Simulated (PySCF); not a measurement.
# AlH3 (SMILES [AlH3]): wB97X-V/6-31G

What is the energy change on altering one bond length of AlH3 at wB97X-V/6-31G? Input form: a Python script.

The results are computed with PySCF 2.14.0.

10 further runs of the same task are left out: 10 set aside as unsound or not needed.

## 1. The structure to begin with

The species is AlH3 (4 atoms), meant as a singlet with charge 0. As SMILES, `[AlH3]`. The shape is that of a PBE0-D4/def2-TZVP optimisation.

Bond lengths: Al1–H2 1.586 Å, Al1–H3 1.586 Å, Al1–H4 1.586 Å. Angles: H2–Al1–H3 120.0°, H2–Al1–H4 120.0°, H3–Al1–H4 120.0°.

## 2. The energy at wB97X-V/6-31G

Contents of input.py:

```python
# [AlH3]
from pyscf import gto, dft

mol = gto.M(
    atom='''
Al     0.025889    -0.027968    -0.009638
H      1.196575     1.267817     2.425652
H     -2.533745    -1.572252     0.198610
H      1.416161     0.218641    -2.652987
''',
    spin=0,
    max_memory=1860,
    unit='bohr',
    basis='6-31g',
    verbose=3,
)

mf = dft.RKS(mol, xc='wb97x-v')
mf.conv_tol = 1e-10
mf.nlcgrids.level = 1
mf.grids.level = 5
mf.kernel()
if not mf.converged:
    mf = mf.newton().run(mf.mo_coeff, mf.mo_occ)

etot = mf.e_tot
print(f'total energy: {etot:.8f} hartree')
```

On the command line:

```sh
$ OMP_NUM_THREADS=1 python input.py
```

Log:

```text
converged SCF energy = -244.113951228709
total energy: -244.11395123 hartree
```

Wall time 8.1 s (1 thread of Arm Neoverse V1, shared host); peak memory 0.18 GiB.

## 3. The distorted shape at the same level

Contents of run.py:

```python
from pyscf import gto, dft

mol = gto.M(
    atom=[
    ('Al', (-0.296059, -0.357660, -0.649469)),
    ('H', (0.633200, 0.670900, 1.283600)),
    ('H', (-1.650559, -1.174860, -0.539269)),
    ('H', (0.439641, -0.227160, -2.048269)),
],
    verbose=3,
    max_memory=1860,
    basis='6-31g',
    spin=0,
)

calc0 = dft.RKS(mol)
calc0.xc = 'wb97x-v'
calc0.conv_tol = 1e-10
calc0.nlcgrids.level = 1
calc0.grids.level = 5
calc0.kernel()
if not calc0.converged:
    calc0 = calc0.newton().run(calc0.mo_coeff, calc0.mo_occ)

e_tot = calc0.e_tot
print('Final energy', e_tot)
```

On the command line:

```sh
$ OMP_NUM_THREADS=1 python run.py
```

Log:

```text
converged SCF energy = -244.050604037639
Final energy -244.05060403763937
```

It took 9 s on 1 thread of Arm Neoverse V1, shared host; peak memory 0.18 GiB.

## 4. Outcome

At wB97X-V/6-31G:

```
                                                          quantity          value
                                         first shape: total energy  -244.11395 Eh
                                        first shape: dipole moment         0.00 D
                                          first shape: HOMO energy      -11.06 eV
                                          first shape: LUMO energy        0.06 eV
                                        first shape: HOMO–LUMO gap       11.12 eV
                                     distorted shape: total energy  -244.05060 Eh
                                    distorted shape: dipole moment         1.65 D
                                      distorted shape: HOMO energy       -9.45 eV
                                      distorted shape: LUMO energy       -0.29 eV
                                    distorted shape: HOMO–LUMO gap        9.16 eV
energy change with the Al1–H2 bond stretched from 1.586 to 2.379 Å       1.724 eV
```

What this shows: With the Al1–H2 bond stretched from 1.586 to 2.379 Å the energy rises by 1.72 eV (40 kcal/mol). The first shape isn't relaxed at this level, so the change isn't measured from a minimum.
